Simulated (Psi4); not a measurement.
# CCl2F (dichlorofluoromethyl radical) at UPW86PBE/cc-pVTZ (density fitting, stability analysis check)

Aim: the vertical ionisation energy of CCl2F (dichlorofluoromethyl radical) at UPW86PBE/cc-pVTZ (density fitting, stability analysis check), from 2 runs. 

Program for the calculation: Psi4 1.11.

3 further runs of the same task are left out: 3 set aside as unsound or not needed.

**1. Starting point**

The species is CCl2F (4 atoms), meant as a doublet with charge 0. SMILES: `F[C](Cl)Cl`. Geometry: relaxed at PBE0-D4/def2-TZVP.

Bond lengths: F1–C2 1.320 Å, C2–Cl3 1.708 Å, C2–Cl4 1.708 Å. Angles: F1–C2–Cl3 113.5°, F1–C2–Cl4 113.5°, Cl3–C2–Cl4 117.7°.

**2. A stability test at UPW86PBE/cc-pVTZ (density fitting, stability analysis check)**

ccl2f.xyz

```xyz
4
CCl2F
F      1.205900    -0.078500     0.647400
C     -0.037200     0.107600     0.242900
Cl    -0.933800    -1.339900     0.108000
Cl    -0.179400     1.250500    -1.018500
```

run.py

```python
import psi4

psi4.set_memory(1600000000)
psi4.set_num_threads(1)
psi4.set_output_file('ccl2f.out', False)

with open('ccl2f.xyz') as f:
    atoms = ''.join(f.readlines()[2:])
molecule = psi4.geometry('0 2\n' + atoms + '')

psi4.set_options({
    'reference': 'uks',
    'scf_type': 'df',
    'stability_analysis': 'check',
})

energy_value = psi4.energy("pw86pbe/cc-pVTZ", molecule=molecule)
print('E =', round(energy_value, 9))
for k, v in sorted(psi4.core.scalar_variables().items()):
    print(f'{k:45s} {v:18.10f}')
```

Run with:

```sh
$ python run.py
```

ccl2f.out:

```text
[...]
  Running in c1 symmetry.
[...]
  Nuclear repulsion =  200.857217584245518
[...]
  Multiplicity = 2
[...]
  Nalpha       = 25
  Nbeta        = 24
[...]
    Number of basis functions: 128
[...]
   @DF-UKS iter   1: -1058.52405543214400    1.33469e-01   3.55856e-03 DIIS/ADIIS
[...]
   @DF-UKS iter   9: -1058.61273460732764   -9.55995e-08   9.63211e-07 DIIS
[...]
   @S^2 Observed:                7.522153041E-01
[...]
    Orbital Energies [Eh]
    ---------------------
    Alpha Occupied:
       1A   -100.804897     2A   -100.804887     3A    -24.350492
       4A    -10.099943     5A     -9.223753     6A     -9.223742
       7A     -7.040452     8A     -7.040441     9A     -7.030470
      10A     -7.030459    11A     -7.029118    12A     -7.029107
      13A     -1.182458    14A     -0.853481    15A     -0.795638
      16A     -0.602662    17A     -0.499470    18A     -0.485892
      19A     -0.467274    20A     -0.376917    21A     -0.354543
      22A     -0.330431    23A     -0.313269    24A     -0.296070
      25A     -0.193789
    Alpha Virtual:
[...]
  @DF-UKS Final Energy: -1058.61273460732764
   => Energetics <=
    Nuclear Repulsion Energy =            200.8572175842455181
    One-Electron Energy =               -1860.2796809066212518
    Two-Electron Energy =                 673.3558888619213576
    DFT Exchange-Correlation Energy =     -72.5461601468731629
    Empirical Dispersion Energy =           0.0000000000000000
    VV10 Nonlocal Energy =                  0.0000000000000000
    Total Energy =                      -1058.6127346073276385
[...]
 Multipole Moments:
 ------------------------------------------------------------------------------------
     Multipole            Electronic (a.u.)      Nuclear  (a.u.)        Total (a.u.)
 ------------------------------------------------------------------------------------
 L = 1.  Multiply by 2.5417464519 to convert [e a0] to [Debye]
 Dipole X            :          0.5007135           -0.5710301           -0.0703166
 Dipole Y            :         -0.0865248            0.0644675           -0.0220573
 Dipole Z            :          0.1366394           -0.2341562           -0.0975168
 Magnitude           :                                                    0.1222312
[...]
```

On the terminal:

```text
E = -1058.612734607
CURRENT ENERGY                                  -1058.6127346073
CURRENT REFERENCE ENERGY                        -1058.6127346073
DD SOLVATION ENERGY                                 0.0000000000
DFT FUNCTIONAL TOTAL ENERGY                     -1058.6127346073
DFT TOTAL ENERGY                                -1058.6127346073
DFT VV10 ENERGY                                     0.0000000000
DFT XC ENERGY                                     -72.5461601469
GRID ELECTRONS ALPHA                               25.0000037481
GRID ELECTRONS BETA                                24.0000031384
GRID ELECTRONS TOTAL                               49.0000068864
NUCLEAR REPULSION ENERGY                          200.8572175842
ONE-ELECTRON ENERGY                             -1860.2796809066
PCM POLARIZATION ENERGY                             0.0000000000
PE ENERGY                                           0.0000000000
SCF ITERATION ENERGY                            -1058.6127346073
SCF ITERATIONS                                      9.0000000000
SCF TOTAL ENERGY                                -1058.6127346073
TWO-ELECTRON ENERGY                               673.3558888619
XC GRID RADIAL POINTS                              75.0000000000
XC GRID SPHERICAL POINTS                          302.0000000000
XC GRID TOTAL POINTS                            84210.0000000000
```

Run time: 23 s. Hardware: 1 thread of Intel Xeon 6975P-C (Granite Rapids), shared host; peak memory 0.62 GiB.

**3. The singlet cation, same level**

input.in

```
memory 1.6 GB

molecule {
  1 1
  F
  C 1 1.320436
  Cl 2 1.708024 1 113.51212
  Cl 2 1.70809 1 113.50972 3 -137.92711
}

set reference uks
set scf_type df
set stability_analysis check

e_tot, wfn = energy('pw86pbe/cc-pVTZ', return_wfn=True)
```

Run with:

```sh
$ psi4 -n 1 input.in input.out
```

input.out:

```text
[...]
  Running in c1 symmetry.
[...]
  Nuclear repulsion =  200.857209988769284
[...]
  Multiplicity = 1
[...]
  Nalpha       = 24
  Nbeta        = 24
[...]
    Number of basis functions: 128
[...]
   @DF-UKS iter   1: -1058.27180907655747    3.85715e-01   1.98803e-03 ADIIS/DIIS
[...]
   @DF-UKS iter   9: -1058.28796303425838   -1.74825e-08   2.30555e-07 DIIS
[...]
   @S^2 Observed:               -2.486899575E-14
[...]
    Orbital Energies [Eh]
    ---------------------
    Alpha Occupied:
       1A   -101.085974     2A   -101.085964     3A    -24.632400
       4A    -10.427745     5A     -9.500879     6A     -9.500867
       7A     -7.319037     8A     -7.319026     9A     -7.308855
      10A     -7.308844    11A     -7.304458    12A     -7.304446
      13A     -1.452553    14A     -1.119759    15A     -1.059357
      16A     -0.864958    17A     -0.763645    18A     -0.749200
      19A     -0.728993    20A     -0.637516    21A     -0.610361
      22A     -0.580257    23A     -0.565379    24A     -0.545593
    Alpha Virtual:
      25A     -0.451975    26A     -0.297882    27A     -0.241742
[...]
  @DF-UKS Final Energy: -1058.28796303425838
   => Energetics <=
    Nuclear Repulsion Energy =            200.8572099887692843
    One-Electron Energy =               -1846.9742824648610622
    Two-Electron Energy =                 659.9670366684274541
    DFT Exchange-Correlation Energy =     -72.1379272265940017
    Empirical Dispersion Energy =           0.0000000000000000
    VV10 Nonlocal Energy =                  0.0000000000000000
    Total Energy =                      -1058.2879630342583823
[...]
 Multipole Moments:
 ------------------------------------------------------------------------------------
     Multipole            Electronic (a.u.)      Nuclear  (a.u.)        Total (a.u.)
 ------------------------------------------------------------------------------------
 L = 1.  Multiply by 2.5417464519 to convert [e a0] to [Debye]
 Dipole X            :          0.0670319           -0.0479461            0.0190858
 Dipole Y            :          0.0256471           -0.0184357            0.0072113
 Dipole Z            :         -0.3438761            0.6184027            0.2745266
 Magnitude           :                                                    0.2752837
[...]
```

Run time: 17 s. Hardware: 1 thread of Intel Xeon 6975P-C (Granite Rapids), shared host; peak memory 0.63 GiB.

**4. Results**

Level: UPW86PBE/cc-pVTZ (density fitting, stability analysis check).

```
                                          quantity           value
                       doublet CCl2F: total energy  -1058.61273 Eh
                      doublet CCl2F: dipole moment          0.31 D
 doublet CCl2F: HOMO energy (highest over α and β)        -5.27 eV
  doublet CCl2F: LUMO energy (lowest over α and β)        -3.43 eV
                               doublet CCl2F: ⟨S²⟩           0.752
                      singlet cation: total energy  -1058.28796 Eh
                       singlet cation: HOMO energy       -14.85 eV
                       singlet cation: LUMO energy       -12.30 eV
                     singlet cation: HOMO–LUMO gap         2.55 eV
vertical ionisation energy (to the singlet cation)        8.837 eV
```

In words: The vertical ionisation energy comes to 8.84 eV (204 kcal/mol). Only the singlet of the ionised species was computed; a triplet could lie lower.
